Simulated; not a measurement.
`CCC(F)CF` → `CCCF` + `[CH]F` at 500 K and 1 bar (formal loss of a carbene).

Gas-phase electronic energies from the program, PBE0-D4/def2-TZVP geometries. CBS: MP2 limit from def2 TZ/QZ plus the TZ coupled-cluster correction, frozen cores. This one scheme is used for every species. One conformer a species, not always the lowest.

| species | CCSD(T)/CBS energy (Eh) | H − E (kJ/mol) | S (J/(mol·K)) |
| --- | --- | --- | --- |
| `CCC(F)CF` | -356.60745 | 357.1 | 413.1 |
| `CCCF` | -218.16231 | 289.4 | 344.1 |
| `[CH]F` | -138.29972 | 50.0 | 241.9 |

H − E and S are ideal-gas, rigid-rotor, harmonic terms from PBE0-D4/def2-TZVP, for one conformer and one mirror image of each species. 1 Eh = 2625.50 kJ/mol, R = 8.31446 J/(mol·K).

Question: By hand: ΔE, ΔH, ΔS and ΔG.

Answer: ΔE = (-218.16231) + (-138.29972) − (-356.60745) = 0.14542 Eh = 381.8 kJ/mol. Δ(H − E) = 289.4 + 50.0 − 357.1 = -17.7, so ΔH = 364.1 kJ/mol. ΔS = 344.1 + 241.9 − 413.1 = 172.9 J/(mol·K). ΔG = 364.1 − 500 × (172.9)/1000 = 277.7 kJ/mol.

Question: By hand: the equilibrium constant, and the temperature at which ΔG would vanish if ΔH and ΔS stayed fixed.

Answer: log₁₀ K = −ΔG/(RT ln 10) = -29.0. ΔG = 0 at ΔH/ΔS = 2106 K.

The number of gas molecules changes by +1, which sets the sign of ΔS. A doubt of 5 kJ/mol in ΔE shifts log₁₀ K by 0.5 here. Other conformers and mirror images would add mixing entropy, several J/(mol·K) or more a flexible species. These are equilibria of isolated gas molecules and say nothing of rates. Largest T1 diagnostic: 0.018 (customary marks: 0.02 for closed shells, 0.045 for open ones).

Wall times of runs on species here (3 to 14 atoms): PBE0-D4/def2-TZVP relaxation (3 runs), 6 to 14 s each; PBE0-D4/def2-TZVP vibrational analysis (3 runs), 5.5 s to 2.4 min each. They ran on 2 to 4 threads of Intel Xeon 6975P-C or Intel Xeon Platinum 8175M (where recorded). Some hosts were shared, and the program was a development build.
